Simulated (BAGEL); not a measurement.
# C5H8 (Ethenylcyclopropane) at 4 levels

Aim: a comparison of 4 runs (B3LYP/6-31G*, B3LYP/cc-pVDZ, PBE0/cc-pVDZ, RI-MP2/cc-pVDZ) of C5H8 (Ethenylcyclopropane). 

Program for the calculation: BAGEL 1.2.2.

## 1. The structure to begin with

C5H8: 13 atoms, total charge 0, spin state singlet. SMILES: `C=CC1CC1`. The coordinates come from a PBE0-D4/def2-TZVP relaxation. This is one conformer, not always the lowest.

Bond lengths: C1–C2 1.327 Å, C2–C3 1.466 Å, C3–C4 1.507 Å, C3–C5 1.507 Å, C4–C5 1.490 Å, C1–H6 1.083 Å, C1–H7 1.085 Å, C2–H8 1.090 Å, C3–H9 1.085 Å, C4–H10 1.083 Å, C4–H11 1.083 Å, C5–H12 1.083 Å, C5–H13 1.083 Å. Some angles: C1–C2–C3 125.3°, C2–C3–C4 119.4°, C2–C3–C5 119.4°, C4–C3–C5 59.3°, C3–C4–C5 60.4°, C3–C5–C4 60.4°, C1–C2–H8 119.1°, C3–C2–H8 115.6°, C2–C1–H6 121.5°, C2–C1–H7 121.4°.

## 2. The energy at B3LYP/6-31G(d) (density fitting with cc-pvqz-jkfit, spherical functions) (run 1)

dft.json

```json
{ "bagel": [

{
  "title": "molecule",
  "basis": "6-31gs.json",
  "df_basis": "cc-pvqz-jkfit",
  "angstrom": true,
  "geometry": [
    { "atom": "C", "xyz": [   -1.966840,   -1.121820,   -0.028780 ] },
    { "atom": "C", "xyz": [   -1.085250,   -0.129870,   -0.000330 ] },
    { "atom": "C", "xyz": [    0.372200,   -0.292190,   -0.008270 ] },
    { "atom": "C", "xyz": [    1.225270,    0.720570,   -0.727410 ] },
    { "atom": "C", "xyz": [    1.229000,    0.678920,    0.762000 ] },
    { "atom": "H", "xyz": [   -3.032950,   -0.930950,   -0.021000 ] },
    { "atom": "H", "xyz": [   -1.650600,   -2.159610,   -0.061030 ] },
    { "atom": "H", "xyz": [   -1.444310,    0.898430,    0.031580 ] },
    { "atom": "H", "xyz": [    0.720780,   -1.319170,   -0.037990 ] },
    { "atom": "H", "xyz": [    0.713860,    1.542080,   -1.214400 ] },
    { "atom": "H", "xyz": [    2.096140,    0.356020,   -1.257370 ] },
    { "atom": "H", "xyz": [    0.720140,    1.471920,    1.296600 ] },
    { "atom": "H", "xyz": [    2.102550,    0.285670,    1.266380 ] }
  ]
},
{ "title": "ks", "xc_func": "b3lyp" },
{ "title": "print", "file": "orbitals.molden", "orbitals": true }

]}
```

The basis set 6-31G* is read from a file made from the Basis Set Exchange's data (not shown).

The run is started by

```console
$ BAGEL_NUM_THREADS=1 BAGEL dft.json > dft.out
```

Log:

```text
* using 1 threads per process

  ===============================================================
  ===============================================================

  *** Geometry ***

  { "atom" : "C", "xyz" : [     -3.716789,     -2.119933,     -0.054386 ] },
  { "atom" : "C", "xyz" : [     -2.050825,     -0.245419,     -0.000624 ] },
  { "atom" : "C", "xyz" : [      0.703356,     -0.552159,     -0.015628 ] },
[... 9 lines of this table left out ...]
  { "atom" : "H", "xyz" : [      3.973244,      0.539838,      2.393111 ] },

  Number of auxiliary basis functions:      938

  Since a DF basis is specified, we compute 2- and 3-index integrals:
    o Being stored without compression. Storage requirement is 0.055 GB

  Number of basis functions:       86
  Number of electrons      :       38

    * METHOD: MOLECULE                             0.94

  *** Kohn-Sham DFT ***

    * Removing 26748 points whose weight is below 1.00e-10
    * Grid points: 167030

  === Nuclear Repulsion ===
   163.7743322885

       - DIIS with orbital gradients will be used.

  === KS iteration (b3lyp / 6-31gs.json) ===
      0       -151.68170737          0.17519404           0.54
      1       -121.08113993          0.15591638           0.56
      2       -137.16524138          0.20308534           0.55
[... 16 lines of this table left out ...]
     19       -195.28759588          0.00000001           0.53
    * SCF iteration converged.

    * Permanent dipole moment:
           (   -0.198287,    -0.088143,    -0.002009) a.u.

    * METHOD: KS                                  11.74

    * METHOD: PRINT                                0.01

  ===============================================================
```

Run time: 13 s. Hardware: 1 thread of Arm Neoverse V2, shared host; peak memory 0.65 GiB.

## 3. The energy at B3LYP/cc-pVDZ (density fitting with cc-pvqz-jkfit) (run 2)

input.json

```json
{ "bagel": [

{
  "title": "molecule",
  "basis": "cc-pvdz.json",
  "df_basis": "cc-pvqz-jkfit",
  "angstrom": true,
  "geometry": [
    { "atom": "C", "xyz": [   -1.966840,   -1.121820,   -0.028780 ] },
    { "atom": "C", "xyz": [   -1.085250,   -0.129870,   -0.000330 ] },
    { "atom": "C", "xyz": [    0.372200,   -0.292190,   -0.008270 ] },
    { "atom": "C", "xyz": [    1.225270,    0.720570,   -0.727410 ] },
    { "atom": "C", "xyz": [    1.229000,    0.678920,    0.762000 ] },
    { "atom": "H", "xyz": [   -3.032950,   -0.930950,   -0.021000 ] },
    { "atom": "H", "xyz": [   -1.650600,   -2.159610,   -0.061030 ] },
    { "atom": "H", "xyz": [   -1.444310,    0.898430,    0.031580 ] },
    { "atom": "H", "xyz": [    0.720780,   -1.319170,   -0.037990 ] },
    { "atom": "H", "xyz": [    0.713860,    1.542080,   -1.214400 ] },
    { "atom": "H", "xyz": [    2.096140,    0.356020,   -1.257370 ] },
    { "atom": "H", "xyz": [    0.720140,    1.471920,    1.296600 ] },
    { "atom": "H", "xyz": [    2.102550,    0.285670,    1.266380 ] }
  ]
},
{
  "title": "ks",
  "xc_func": "b3lyp"
},
{
  "title": "print",
  "file": "orbitals.molden",
  "orbitals": true
}

]}
```

The basis set cc-pVDZ is read from a file made from the Basis Set Exchange's data (not shown).

The run is started by

```console
$ BAGEL_NUM_THREADS=1 BAGEL input.json > input.out
```

Log:

```text
* using 1 threads per process

  ===============================================================
  ===============================================================

  *** Geometry ***

  { "atom" : "C", "xyz" : [     -3.716789,     -2.119933,     -0.054386 ] },
  { "atom" : "C", "xyz" : [     -2.050825,     -0.245419,     -0.000624 ] },
  { "atom" : "C", "xyz" : [      0.703356,     -0.552159,     -0.015628 ] },
[... 9 lines of this table left out ...]
  { "atom" : "H", "xyz" : [      3.973244,      0.539838,      2.393111 ] },

  Number of auxiliary basis functions:      938

  Since a DF basis is specified, we compute 2- and 3-index integrals:
    o Being stored without compression. Storage requirement is 0.091 GB

  Number of basis functions:      110
  Number of electrons      :       38

    * METHOD: MOLECULE                             0.99

  *** Kohn-Sham DFT ***

    * Removing 26748 points whose weight is below 1.00e-10
    * Grid points: 167030

  === Nuclear Repulsion ===
   163.7743322885

       - DIIS with orbital gradients will be used.

  === KS iteration (b3lyp / cc-pvdz.json) ===
      0       -152.39815246          0.11406301           0.71
      1       -114.20475618          0.16318279           0.69
      2       -136.98646019          0.14876659           0.70
[... 15 lines of this table left out ...]
     18       -195.29896560          0.00000001           0.69
    * SCF iteration converged.

    * Permanent dipole moment:
           (   -0.204566,    -0.083460,    -0.001874) a.u.

    * METHOD: KS                                  14.57

    * METHOD: PRINT                                0.02

  ===============================================================
```

Run time: 16 s. Hardware: 1 thread of Arm Neoverse V2, shared host; peak memory 0.83 GiB.

Run 3 isn't shown in full; the table further down has it.

## 4. The energy at RI-MP2/cc-pVDZ (density fitting with cc-pvqz-jkfit) (run 4)

job.json

```json
{ "bagel" : [

{
  "title" : "molecule",
  "basis" : "cc-pvdz.json",
  "df_basis" : "cc-pvqz-jkfit",
  "angstrom" : true,
  "geometry" : [
    { "atom" : "C", "xyz" : [      -1.966840,      -1.121820,      -0.028780 ] },
    { "atom" : "C", "xyz" : [      -1.085250,      -0.129870,      -0.000330 ] },
    { "atom" : "C", "xyz" : [       0.372200,      -0.292190,      -0.008270 ] },
    { "atom" : "C", "xyz" : [       1.225270,       0.720570,      -0.727410 ] },
    { "atom" : "C", "xyz" : [       1.229000,       0.678920,       0.762000 ] },
    { "atom" : "H", "xyz" : [      -3.032950,      -0.930950,      -0.021000 ] },
    { "atom" : "H", "xyz" : [      -1.650600,      -2.159610,      -0.061030 ] },
    { "atom" : "H", "xyz" : [      -1.444310,       0.898430,       0.031580 ] },
    { "atom" : "H", "xyz" : [       0.720780,      -1.319170,      -0.037990 ] },
    { "atom" : "H", "xyz" : [       0.713860,       1.542080,      -1.214400 ] },
    { "atom" : "H", "xyz" : [       2.096140,       0.356020,      -1.257370 ] },
    { "atom" : "H", "xyz" : [       0.720140,       1.471920,       1.296600 ] },
    { "atom" : "H", "xyz" : [       2.102550,       0.285670,       1.266380 ] }
  ]
},

{
  "title" : "hf"
},

{
  "title" : "mp2",
  "ncore" : 5
}

]}
```

The basis set cc-pVDZ is read from a file made from the Basis Set Exchange's data (not shown).

The run is started by

```console
$ BAGEL_NUM_THREADS=1 BAGEL job.json > job.out
```

Log:

```text
* using 1 threads per process

  ===============================================================
  ===============================================================

  *** Geometry ***

  { "atom" : "C", "xyz" : [     -3.716789,     -2.119933,     -0.054386 ] },
  { "atom" : "C", "xyz" : [     -2.050825,     -0.245419,     -0.000624 ] },
  { "atom" : "C", "xyz" : [      0.703356,     -0.552159,     -0.015628 ] },
[... 9 lines of this table left out ...]
  { "atom" : "H", "xyz" : [      3.973244,      0.539838,      2.393111 ] },

[... 23 lines left out ...]
    * SCF iteration converged.
[... 1 line left out ...]
    * Permanent dipole moment:
[... 2 lines left out ...]
    * METHOD: HF                                   3.37

  *** RHF ***

  === Nuclear Repulsion ===
   163.7743322885

      * DIIS with orbital gradients will be used.

  === RHF iteration (cc-pvdz.json) ===
      0       -193.95576232          0.00000000           0.21
    * SCF iteration converged.

    * Permanent dipole moment:
           (   -0.180241,    -0.080941,    -0.001849) a.u.

  === DF-MP2 calculation ===

    * freezing 5 orbitals
    * 3-index integral transformation done
    * assembly done

      MP2 correlation energy:   -0.6829975893      0.19

      MP2 total energy:       -194.6387599120

    * METHOD: MP2                                  0.65

  ===============================================================
```

Run time: 5.4 s. Hardware: 1 thread of Arm Neoverse V2, shared host; peak memory 0.26 GiB.

## 5. The series

```
run                                                                   level  frozen core orbitals  energy (Eh)  dipole moment (D)  HOMO energy (eV)  LUMO energy (eV)  wall time
  1  B3LYP/6-31G* (density fitting with cc-pvqz-jkfit, spherical functions)                     –  -195.287596               0.55             -6.31              0.79       13 s
  2                      B3LYP/cc-pVDZ (density fitting with cc-pvqz-jkfit)                     –  -195.298966               0.56             -6.50              0.50       16 s
  3                       PBE0/cc-pVDZ (density fitting with cc-pvqz-jkfit)                     –  -195.060533               0.56             -6.75              0.70       16 s
  4                     RI-MP2/cc-pVDZ (density fitting with cc-pvqz-jkfit)                     5  -194.638760                  –                 –                 –      5.4 s
```

## 6. Results

```
                                          quantity          value
                               run 4: total energy  -194.63876 Eh
run 4: correlation energy (5 core orbitals frozen)     -683.0 mEh
```

In words: Over runs 1, 2, 3 the dipole moment (its size) runs from 0.55 D (B3LYP/6-31G*) to 0.56 D (B3LYP/cc-pVDZ). Over runs 1, 2, 3 the HOMO–LUMO gap runs from 6.99 eV (B3LYP/cc-pVDZ) to 7.45 eV (PBE0/cc-pVDZ). Totals of different functionals can't be ranked against each other. All runs together took 50 s, the longest 16 s.
